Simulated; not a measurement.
A nudged elastic band was laid between two geometries of FH3Si (5 atoms, charge 0, multiplicity 1).

These are results of an electronic-structure code, RKS PBE-D4/def2-mTZVP, not measurements.

```
movable images  : 5
climbing image  : yes
spring          : 5.0 eV/Å²
optimiser       : quadratic models (default)
start path      : through a guess of the saddle point
force threshold : 0.05 eV/Å
iteration limit : 60
end points      : relaxed
```

First end point:

```xyz
5
Properties=species:S:1:pos:R:3
Si 0.248 -0.011 0.175
H 0.236 0.008 1.668
H 1.652 0.008 -0.333
F -0.518 1.318 -0.366
H -0.472 -1.216 -0.334
```

Last end point:

```xyz
5
Properties=species:S:1:pos:R:3
Si 0.083 -0.014 -0.898
H 1.040 -0.241 1.369
H 1.513 0.070 0.851
F -0.780 1.324 -0.480
H -0.710 -1.032 -0.031
```

Q: What changes between the two ends?

A: Bonds broken: Si1–H2, Si1–H3. Bonds formed: H2–H3. FH3Si becomes FHSi + H2.

Q: Give the energies along the band, and the barrier.

A: It converged. The highest image is number 4 of 0 to 6, 62.4 kcal/mol above the first end and 14.6 kcal/mol above the last; the last end lies 47.8 kcal/mol above the first. A vibrational analysis at the climbing image gives one clearly imaginary mode, 1101i cm⁻¹: a first-order saddle point. The orbitals stay closed-shell, which can raise the energy where a bond breaks towards radicals; this wasn't checked here.

```
image  path coordinate (Å)  energy (kcal/mol)  Si1–H2 (Å)  Si1–H3 (Å)  H2–H3 (Å)
    0                 0.00                0.0        1.49        1.49       2.45
    1                 0.33                5.6        1.47        1.49       2.18
    2                 0.66               24.2        1.47        1.47       1.87
    3                 0.99               50.6        1.57        1.47       1.57
    4                 1.32               62.4        1.73        1.53       1.28
    5                 1.80               49.5        2.02        1.85       0.82
    6                 2.28               47.8        2.47        2.26       0.77
```

Q: What is the geometry of the highest image?

A: 
```xyz
5
Properties=species:S:1:pos:R:3
Si 0.262 0.015 -0.470
H 0.572 -0.248 1.207
H 1.505 0.116 0.411
F -0.646 1.374 -0.351
H -0.548 -1.151 0.013
```

Q: What are the harmonic wavenumbers there?

A: 1101i, 524, 590, 710, 810, 1025, 1386, 2071, 2151 cm⁻¹.

Time of the run: 20 s on 1 thread of Intel(R) Xeon(R) 6975P-C (Granite Rapids) (shared host), peak memory 0.12 GiB.
